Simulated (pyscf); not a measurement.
9 group-13 steps of one kind (four-centre exchange, closed-shell): barrier in eV, from the separated reactants or the lowest minimum found. Optimised with ωB97X-D3(BJ)/def2-SVP in PySCF. Functionals in def2-TZVP; the last column is ωB97M-D3(BJ)/def2-TZVP. Rows were drawn at random from the steps of this kind and element class whose saddle was verified and whose references are stable.

| step | PBE | PBE0-D3(BJ) | r²SCAN | ωB97M-D3(BJ) |
|---|---|---|---|---|
| F–B(F)–SiH₃ + H₂ → F–BH–F + SiH₄ | 1.33 | 1.41 | 1.43 | 1.65 |
| H₂B–OH + H₂O → HO–BH–OH + H₂ | 0.66 | 0.77 | 0.72 | 0.93 |
| H₃C–BH–NH₂ + H₂ → H₂B–NH₂ + CH₄ | 1.79 | 1.85 | 1.90 | 2.06 |
| Cl–BH–Cl + HF -> F–B(Cl)–Cl + H₂ | 0.66 | 0.79 | 0.71 | 0.90 |
| H₂N–BH–Cl + HCl -> H₂N–B(Cl)–Cl + H₂ | 1.16 | 1.24 | 1.22 | 1.47 |
| H₂B–NH₂ + SiH₄ → H₂B–NH–SiH₃ + H₂ | 2.32 | 2.35 | 2.35 | 2.49 |
| H₃C–B(CH₃)–CH₃ + H₂O -> CH₄ + H₃C–B(CH₃)–OH | 0.66 | 0.72 | 0.71 | 0.85 |
| PH₃ + BH₃ -> H₂B–PH₂ + H₂ | -0.08 | 0.04 | 0.06 | 0.35 |
| H₂N–InH₂ + HCl → H₂N–InH–Cl + H₂ | 0.13 | 0.17 | 0.10 | 0.38 |

Differences from the last column (eV): PBE: mean -0.27, median -0.27, mean size 0.27, lower in 9 of 9; PBE0-D3(BJ): mean -0.19, median -0.21, mean size 0.19, lower in 9 of 9; r²SCAN: mean -0.21, median -0.21, mean size 0.21, lower in 9 of 9. PBE is closest for row 6 (0.17 eV apart) and farthest for row 8 (0.43 eV). PBE, r²SCAN and M06-2X carry no added dispersion term. The last column is a level with limits of its own. Each barrier is that of the saddle found. Row 8 is counted from separated PH₃ and BH₃, not from their bound adduct H₃B–PH₃, so its barrier can come out negative. Elements past Kr carry the def2 core potentials, without spin-orbit coupling.
